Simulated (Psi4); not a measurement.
# CH4ClSi (SMILES [SiH2]CCl) at UHSE06/6-311+G(d,p)

Aim: the vertical electron affinity of CH4ClSi at UHSE06/6-311+G**, from 2 runs. 

The calculation is run with Psi4 1.11.

### 1 The system as given

CH4ClSi has 7 atoms, charge 0, and is taken as a doublet. SMILES: `[SiH2]CCl`. The coordinates come from a GFN2-xTB relaxation. This is one conformer, not always the lowest.

Bond lengths: Si1–C2 1.907 Å, C2–Cl3 1.791 Å, Si1–H4 1.453 Å, Si1–H5 1.458 Å, C2–H6 1.088 Å, C2–H7 1.090 Å. Angles: Si1–C2–Cl3 109.2°, Si1–C2–H6 113.5°, Si1–C2–H7 112.5°, Cl3–C2–H6 106.7°, Cl3–C2–H7 106.2°, C2–Si1–H4 111.2°, C2–Si1–H5 109.9°, H6–C2–H7 108.3°, H4–Si1–H5 116.2°.

### 2 A single-point energy at UHSE06/6-311+G(d,p)

Contents of calc.py:

```python
import psi4

psi4.set_memory('1600 MB')
psi4.set_num_threads(1)
psi4.set_output_file('run.log', False)

m = psi4.geometry("""
0 2
Si    -1.03094009     0.35286856    -1.90106448
C      1.06134578    -0.15144265     0.98955509
Cl     1.41457339    -3.47225837     1.54163857
H     -3.39602682    -1.02311662    -1.66630380
H     -1.24098315     3.04461335    -2.44566465
H      2.95545607     0.61801603     0.77473102
H      0.23659371     0.63133860     2.70712716
units au
symmetry c1
""")

psi4.set_options({
    'reference': 'uks',
    'puream': True,
    'e_convergence': 1e-09,
    'd_convergence': 1e-08,
    'scf_type': 'pk',
    'dft_radial_points': 99,
    'dft_spherical_points': 590,
    'maxiter': 200,
})

result, w = psi4.energy("hse06/6-311+G**", molecule=m, return_wfn=True)
psi4.oeprop(w, "LOWDIN_CHARGES", "WIBERG_LOWDIN_INDICES", "MAYER_INDICES")
print(f'hse06/6-311+G** energy: {result:.10f} Eh')
```

On the command line:

```console
$ python calc.py
```

run.log:

```text
INFO     [psi4.driver.task_planner:259] PLANNING Atomic:  keywords={'DFT_RADIAL_POINTS': 99, 'DFT_SPHERICAL_POINTS': 590, 'D_CONVERGENCE': 1e-08, 'E_CONVERGENCE': 1e-09, 'MAXITER': 200, 'PUREAM': 1, 'REFERENCE': 'UKS', 'SCF_TYPE': 'PK', 'function_kwargs': {}}
INFO     [psi4.driver.driver:531] Compute energy(): method=hse06, basis=6-311+g**, molecule=default, nre=132.99883068969922

    h
    h
    h

    -----------------------------------------------------------------------

    Memory:     1.5 GiB
    Threads:    1
                ecpint, einsums, f̶o̶r̶t̶e̶, gauxc, gcp, g̶d̶m̶a̶, geometric, g̶p̶u̶_̶d̶f̶c̶c̶,
                i̶n̶t̶e̶g̶r̶a̶t̶o̶r̶x̶x̶, i̶p̶i̶, libefp, m̶d̶i̶, m̶p̶2̶d̶, m̶r̶c̶c̶, ooo,
                o̶p̶e̶n̶f̶e̶r̶m̶i̶o̶n̶p̶s̶i̶4̶, pcmsolver, p̶s̶i̶4̶f̶o̶c̶k̶c̶i̶, p̶s̶i̶x̶a̶s̶,
                p̶y̶e̶i̶n̶s̶u̶m̶s̶, r̶e̶s̶p̶, s̶i̶m̶i̶n̶t̶, s̶n̶s̶m̶p̶2̶,
                v̶2̶r̶d̶m̶_̶c̶a̶s̶s̶c̶f̶

   => Loading Basis Set <=

    Name: 6-311+G**
    Role: ORBITAL
    Keyword: BASIS

         ---------------------------------------------------------
                                   SCF
                              UKS Reference
                        1 Threads,   1525 MiB Core
         ---------------------------------------------------------

  ==> Geometry <==

    Molecular point group: c1
    Full point group: C1

    Geometry (in Bohr), charge = 0, multiplicity = 2:

       Center              X                  Y                   Z               Mass
    ------------   -----------------  -----------------  -----------------  -----------------
         SI          -1.434897236776     1.746558735297    -2.052538946068    27.976926534650
         C            0.657388633224     1.242247525297     0.838080623932    12.000000000000
         CL           1.010616243224    -2.078568194703     1.390164103932    34.968852682000
         H           -3.799983966776     0.370573555297    -1.817778266068     1.007825032230
         H           -1.644940296776     4.438303525297    -2.597139116068     1.007825032230
         H            2.551498923224     2.011706205297     0.623256553932     1.007825032230
         H           -0.167363436776     2.025028775297     2.555652693932     1.007825032230

  Running in c1 symmetry.

  Rotational constants: A =      0.81522  B =      0.10907  C =      0.09914 [cm^-1]
  Rotational constants: A =  24439.73587  B =   3269.86740  C =   2972.19730 [MHz]
  Nuclear repulsion =  132.998830689699247

  Charge       = 0
  Multiplicity = 2
  Electrons    = 41
  Nalpha       = 21
  Nbeta        = 20

  ==> Algorithm <==

  SCF Algorithm Type is PK.
  DIIS enabled.
  MOM disabled.
  Fractional occupation disabled.
  Guess Type is SAD.
  Energy threshold   = 1.00e-09
  Density threshold  = 1.00e-08
  Integral threshold = 1.00e-12

  ==> Primary Basis <==

  Basis Set: 6-311+G**
    Blend: 6-311+G**
    Number of shells: 54
    Number of basis functions: 106
    Number of Cartesian functions: 109
    Spherical Harmonics?: true
    Max angular momentum: 2

  ==> DFT Potential <==

   => LibXC <=

    Version 7.1.2

   => Composite Functional: HSE06 <=

    HSE06 Hyb-GGA Exchange-Correlation Functional

    Deriv               =              1
    GGA                 =           TRUE
    Meta                =          FALSE

    Exchange Hybrid     =           TRUE
    MP2 Hybrid          =          FALSE

   => Exchange Functionals <=

    1.0000   short-range part of the PBE (default w=0 gives PBEh) [omega = 0.1100]
    -0.2500   short-range part of the PBE (default w=0 gives PBEh) [omega = 0.1100]

   => Exact (HF) Exchange <=

    -0.2500            HF,LR [omega = 0.1100]
    0.2500               HF

   => Correlation Functionals <=

    1.0000   Perdew, Burke & Ernzerhof

   => LibXC Density Thresholds  <==

    XC_HYB_GGA_XC_HSE06:  1.00E-15

   => Molecular Quadrature <=

    Radial Scheme          =       TREUTLER
    Pruning Scheme         =           NONE
    Nuclear Scheme         =       TREUTLER

    Blocking Scheme        =         OCTREE
    BS radius alpha        =              1
    Pruning alpha          =              1
    Radial Points          =             99
    Spherical Points       =            590
    Total Points           =         392465
    Total Blocks           =           2853
    Max Points             =            256
    Max Functions          =             98
    Weights Tolerance      =       1.00E-15

  ==> Integral Setup <==

  Using in-core PK algorithm.
   Calculation information:
      Number of atoms:                   7
      Number of AO shells:              54
      Number of primitives:             94
      Number of atomic orbitals:       109
      Number of basis functions:       106

      Integral cutoff                 1.00e-12
      Number of threads:                 1

  Performing in-core PK
  Using 48248868 doubles for integral storage.
  We computed 975200 shell quartets total.
  Whereas there are 1103355 unique shell quartets.

  Computing range-separated integrals for PK
  We computed 975200 wK shell quartets total.
  Whereas there are 1103355 wK unique shell quartets.

  ==> DiskJK: Disk-Based J/K Matrices <==

    J tasked:                  Yes
    K tasked:                  Yes
    wK tasked:                 Yes
    Omega:               1.100E-01
    Memory [MiB]:              963
    Schwarz Cutoff:          1E-12

  Cached 16.7% of DFT collocation blocks in 0.149 [GiB].

  Minimum eigenvalue in the overlap matrix is 4.5660824548E-04.
  Reciprocal condition number of the overlap matrix is 5.7512362942E-05.
    Using symmetric orthogonalization.

  ==> Pre-Iterations <==

[... 12 lines left out ...]
                        Total Energy        Delta E     RMS |[F,P]|
[... 1 line left out ...]
   @UKS iter SAD:  -789.52579800653882   -7.89526e+02   0.00000e+00
   @UKS iter   1:  -789.66936886204599   -1.43571e-01   6.42326e-03 DIIS/ADIIS
   @UKS iter   2:  -789.48674428865627    1.82625e-01   7.66353e-03 DIIS/ADIIS
   @UKS iter   3:  -789.87799974295228   -3.91255e-01   1.19167e-03 DIIS/ADIIS
   @UKS iter   4:  -789.88530185908019   -7.30212e-03   2.20906e-04 DIIS/ADIIS
   @UKS iter   5:  -789.88550658950930   -2.04730e-04   7.53541e-05 DIIS
   @UKS iter   6:  -789.88554224531936   -3.56558e-05   1.09419e-05 DIIS
   @UKS iter   7:  -789.88554298710960   -7.41790e-07   2.85757e-06 DIIS
   @UKS iter   8:  -789.88554305775654   -7.06469e-08   8.15720e-07 DIIS
   @UKS iter   9:  -789.88554306382218   -6.06565e-09   2.95004e-07 DIIS
   @UKS iter  10:  -789.88554306236233    1.45985e-09   7.29351e-08 DIIS
   @UKS iter  11:  -789.88554306245885   -9.65201e-11   1.60777e-08 DIIS
   @UKS iter  12:  -789.88554306244464    1.42109e-11   5.04377e-09 DIIS
  Energy and wave function converged.
[... 8 lines left out ...]
   @Spin Contamination Metric:   2.382308676E-03
   @S^2 Expected:                7.500000000E-01
   @S^2 Observed:                7.523823087E-01
   @S   Expected:                5.000000000E-01
   @S   Observed:                5.000000000E-01
[... 41 lines left out ...]
    Final Occupation by Irrep:
[... 6 lines left out ...]
  @UKS Final Energy:  -789.88554306244464
[... 3 lines left out ...]
    Nuclear Repulsion Energy =            132.9988306896992469
    One-Electron Energy =               -1354.8545237709022331
    Two-Electron Energy =                 474.7557061449918479
    DFT Exchange-Correlation Energy =     -42.7855561262334234
    Empirical Dispersion Energy =           0.0000000000000000
    VV10 Nonlocal Energy =                  0.0000000000000000
    Total Energy =                       -789.8855430624447536
[... 23 lines left out ...]
 Dipole X            :          1.9505928           -2.0245422           -0.0739493
 Dipole Y            :         -4.6726231            5.4152602            0.7426371
 Dipole Z            :          1.2836431           -1.3102799           -0.0266367
[... 35 lines left out ...]
                 6                   7

    1    -0.00972333585745    -0.00025360803118
    2     0.92885847099595     0.92767159397725
    3    -0.02579746608479    -0.03272397989132
    4     0.00443719461242    -0.00064558268429
    5     0.00017306925145     0.00044025152612
    6     0.00000000000000    -0.01169054703589
    7    -0.01169054703589     0.00000000000000

  Alpha Contribution:
  Irrep: 1 Size: 7 x 7

                 1                   2                   3                   4                   5

    1     0.00000000000000     0.36577774394972     0.01364749644286     0.47026975328602     0.46456388488320
    2     0.36577774394972     0.00000000000000     0.48576229069988    -0.00540063952143    -0.00290133356346
    3     0.01364749644286     0.48576229069988     0.00000000000000     0.00245484878734     0.00400814564924
    4     0.47026975328602    -0.00540063952143     0.00245484878734     0.00000000000000     0.00238174672494
    5     0.46456388488320    -0.00290133356346     0.00400814564924     0.00238174672494     0.00000000000000
    6    -0.00769426431316     0.46486374763010    -0.01214399077773     0.00250097359129     0.00021253970027
    7    -0.00387414867239     0.46895635309578    -0.01747499582233    -0.00071784177526    -0.00015645373732

                 6                   7

    1    -0.00769426431316    -0.00387414867239
    2     0.46486374763010     0.46895635309578
    3    -0.01214399077773    -0.01747499582233
    4     0.00250097359129    -0.00071784177526
    5     0.00021253970027    -0.00015645373732
    6     0.00000000000000    -0.00664729742162
    7    -0.00664729742162     0.00000000000000

  Beta Contribution:
  Irrep: 1 Size: 7 x 7

                 1                   2                   3                   4                   5

    1     0.00000000000000     0.41129995205753     0.04292919556119     0.47958278471067     0.47086205610759
    2     0.41129995205753     0.00000000000000     0.48508796109349    -0.00898625937733    -0.00453798310853
    3     0.04292919556119     0.48508796109349     0.00000000000000     0.00613840348636     0.00561328369952
    4     0.47958278471067    -0.00898625937733     0.00613840348636     0.00000000000000     0.00464163707050
    5     0.47086205610759    -0.00453798310853     0.00561328369952     0.00464163707050     0.00000000000000
    6    -0.00202907154429     0.46399472336585    -0.01365347530706     0.00193622102113    -0.00003947044881
    7     0.00362054064120     0.45871524088147    -0.01524898406899     0.00007225909096     0.00059670526344

                 6                   7

    1    -0.00202907154429     0.00362054064120
    2     0.46399472336585     0.45871524088147
    3    -0.01365347530706    -0.01524898406899
    4     0.00193622102113     0.00007225909096
    5    -0.00003947044881     0.00059670526344
    6     0.00000000000000    -0.00504324961427
    7    -0.00504324961427     0.00000000000000

  Atomic Valences:

 #  #
 Irrep: 1
      1:    2.708955923110148
      2:    3.582631797203083
      3:    0.987120179443761
      4:    0.954873887095203
      5:    0.945244758240571
      6:    0.886257385881695
      7:    0.882798127860676

  Wiberg Bond Indices using Orthogonal Lowdin Orbitals:

  Total Bond Index:
  Irrep: 1 Size: 7 x 7

                 1                   2                   3                   4                   5

    1     0.00000000000000     1.11312524680355     0.17089547961905     0.94969094219228     0.94908241998298
    2     1.11312524680355     0.00000000000000     1.38444791144565     0.05162336318746     0.06013312974959
    3     0.17089547961905     1.38444791144565     0.00000000000000     0.01818519969365     0.01763884877176
    4     0.94969094219228     0.05162336318746     0.01818519969365     0.00000000000000     0.01700011812576
    5     0.94908241998298     0.06013312974959     0.01763884877176     0.01700011812576     0.00000000000000
    6     0.04978716754597     0.94494801224206     0.06483403607975     0.00642725373745     0.00169746223356
    7     0.06066435837941     0.93969790498725     0.06563850673573     0.00232838033670     0.00167200452917

                 6                   7

    1     0.04978716754597     0.06066435837941
    2     0.94494801224206     0.93969790498725
    3     0.06483403607975     0.06563850673573
    4     0.00642725373745     0.00232838033670
    5     0.00169746223356     0.00167200452917
    6     0.00000000000000     0.03676424662404
    7     0.03676424662404     0.00000000000000

  Alpha Contribution:
  Irrep: 1 Size: 7 x 7

                 1                   2                   3                   4                   5

    1     0.00000000000000     0.58277590410919     0.09336129273779     0.48577207247819     0.48465772257709
    2     0.58277590410919     0.00000000000000     0.69095985254684     0.02390696944719     0.02836075390869
    3     0.09336129273779     0.69095985254684     0.00000000000000     0.00784990771082     0.00956874955590
    4     0.48577207247819     0.02390696944719     0.00784990771082     0.00000000000000     0.00732063583690
    5     0.48465772257709     0.02836075390869     0.00956874955590     0.00732063583690     0.00000000000000
    6     0.02526304798459     0.47297938233217     0.03187822427760     0.00379850623881     0.00059291274089
    7     0.02804578796841     0.47566056228888     0.03333962604073     0.00164900967181     0.00106137544751

                 6                   7

    1     0.02526304798459     0.02804578796841
    2     0.47297938233217     0.47566056228888
    3     0.03187822427760     0.03333962604073
    4     0.00379850623881     0.00164900967181
    5     0.00059291274089     0.00106137544751
    6     0.00000000000000     0.01834673137631
    7     0.01834673137631     0.00000000000000

  Beta Contribution:
  Irrep: 1 Size: 7 x 7

                 1                   2                   3                   4                   5

    1     0.00000000000000     0.53034934269436     0.07753418688126     0.46391886971409     0.46442469740589
    2     0.53034934269436     0.00000000000000     0.69348805889881     0.02771639374027     0.03177237584090
    3     0.07753418688126     0.69348805889881     0.00000000000000     0.01033529198283     0.00807009921586
    4     0.46391886971409     0.02771639374027     0.01033529198283     0.00000000000000     0.00967948228886
    5     0.46442469740589     0.03177237584090     0.00807009921586     0.00967948228886     0.00000000000000
    6     0.02452411956138     0.47196862990989     0.03295581180215     0.00262874749864     0.00110454949268
    7     0.03261857041100     0.46403734269837     0.03229888069500     0.00067937066489     0.00061062908165

                 6                   7

    1     0.02452411956138     0.03261857041100
    2     0.47196862990989     0.46403734269837
    3     0.03295581180215     0.03229888069500
    4     0.00262874749864     0.00067937066489
    5     0.00110454949268     0.00061062908165
    6     0.00000000000000     0.01841751524773
    7     0.01841751524773     0.00000000000000

  Atomic Valences:

 #  #
 Irrep: 1
      1:    3.293245614523239
      2:    4.493975568415567
      3:    1.721639982345588
      4:    1.045255257273306
      5:    1.047223983392821
      6:    1.104458178462842
      7:    1.106765401592302
```

Standard output:

```text
hse06/6-311+G** energy: -789.8855430624 Eh
```

It took 77 s on 1 thread of Intel Xeon Platinum 8375C at 2.90GHz (Ice Lake), shared host; peak memory 0.74 GiB.

(Part 1 of 2 ends here.)
